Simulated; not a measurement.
Born–Oppenheimer molecular dynamics of BH$_{6}$P (8 atoms, charge 0, multiplicity 1). It starts at the highest image of a converged band. Of that band: The profile has 3 maxima (images 2, 5, 7) with wells between them (images 4, 6): this band takes more than one step, which may be the mechanism or a detour left from its start path. A structure lower than the last end lies on the path between it and the top, so the climb from that side starts below the end, which may itself be a saddle point or a shallow side well. A vibrational analysis at the climbing image gives one clearly imaginary mode, 631i cm⁻¹: a first-order saddle point.

Level of theory: RKS PBE/def2-TZVP.

```json
{"ensemble": "NVE (velocity Verlet)", "time step": "0.5 fs", "steps asked": "200", "starting velocities drawn for": "300 K", "seed": "11420"}
```

First frame:

```xyz
8
Properties=species:S:1:pos:R:3
B -0.071 -0.280 0.189
H 0.124 0.485 1.163
H 0.806 -0.152 -0.612
H -1.249 -0.193 -0.031
P -0.140 -2.358 0.819
H -0.087 -2.602 -0.586
H 1.265 -2.609 0.959
H 0.249 -0.713 1.342
```

(1) What does the run give?

(2) What happens to the structure?

(3) How do temperature and energy run in time?

Results:

(1) All steps were run.

| Item | Value |
| --- | --- |
| steps done | 200 |
| time covered | 100 fs |
| mean temperature over the second half | 253 K |
| spread of the potential energy over the second half | 5.5 meV per atom |
| mean potential energy of the second half above the start | 4.6 meV per atom |

The conserved energy stayed within 0.12 meV per atom of its start (net change 0.074 meV per atom), so the integration is sound. A run of 0.1 ps of so small a system gives no equilibrium averages. The orbitals stay closed-shell, which can raise the energy where a bond breaks towards radicals; this wasn't checked here.

(2) Between its relaxed ends the band would form B1–P5, H2–H8 and break B1–H2, P5–H8. These pairs go: B1–P5 2.17 → 3.13 Å, H2–H8 1.22 → 2.15 Å, B1–H2 1.25 → 1.22 Å, P5–H8 1.77 → 1.59 Å. In the last frame they stand as before the step (other bonds may differ from the relaxed reactants and products). Also parted: B1–H8 1.27 → 1.68 Å. It ends as BH3 + H3P. Pairs count as bonded within 1.25 times the sum of covalent radii (0.12 Å more for H–H). The details hang on the random start.

(3) 
```csv
time (fs),T (K),potential energy less start (eV),conserved less start (meV/atom)
0,300,0.000,0.00
5,107,0.150,0.07
10,94,0.161,0.08
15,296,0.003,-0.01
20,147,0.119,0.08
25,251,0.038,0.04
30,247,0.042,0.05
35,335,-0.027,0.03
40,233,0.053,0.11
45,409,-0.084,-0.01
50,274,0.020,0.04
55,320,-0.015,0.01
60,225,0.059,0.10
65,299,0.001,0.02
70,236,0.050,0.05
75,206,0.073,0.09
80,321,-0.017,-0.02
85,152,0.116,0.07
90,256,0.034,-0.01
95,281,0.014,-0.02
100,162,0.108,0.07
```

The run took 3.6 min on 2 threads of Arm Neoverse V1, on a shared host, peak memory 0.14 GiB.
